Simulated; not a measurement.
Total energies of the cluster C₄⁺ (the lowest doublet isomer of a short search) from the program at PBE-D4/def2-TZVP, gas phase (1 Eh = 27.2114 eV = 2625.5 kJ/mol). The reference geometry is relaxed at r2SCAN-D4/def2-TZVP.

```xyz
4

C    -0.128    0.927   -0.648
C     0.212   -0.917    0.736
C    -0.610    0.272    0.464
C     0.527   -0.282   -0.552
```

| state | geometry | energy (Eh) |
| --- | --- | --- |
| charge 1 doublet | reference | -151.54895 |
| charge 0 singlet | reference | -151.91907 |
| charge 1 quartet | relaxed at r2SCAN-D4/def2-TZVP | -151.53792 |

Work out the vertical electron affinity, to the singlet.

E(charge 1 doublet) − E(charge 0 singlet) = -151.54895 − (-151.91907) = 0.37012 Eh = 10.07 eV.

Which of the charge 1 states is lowest, and how far above it are the others?

The doublet. quartet: -151.53792 − (-151.54895) = 0.01103 Eh = 29.0 kJ/mol.

The structure comes from a short search, and lower isomers may exist.

Cost: 3 timed runs behind this (PBE-D4/def2-TZVP single point; inputs of 4 atoms) took 0.55 to 1.1 s of wall time each, on 4 threads of Arm Neoverse V1. The hosts were shared with other jobs. The program was a development build.
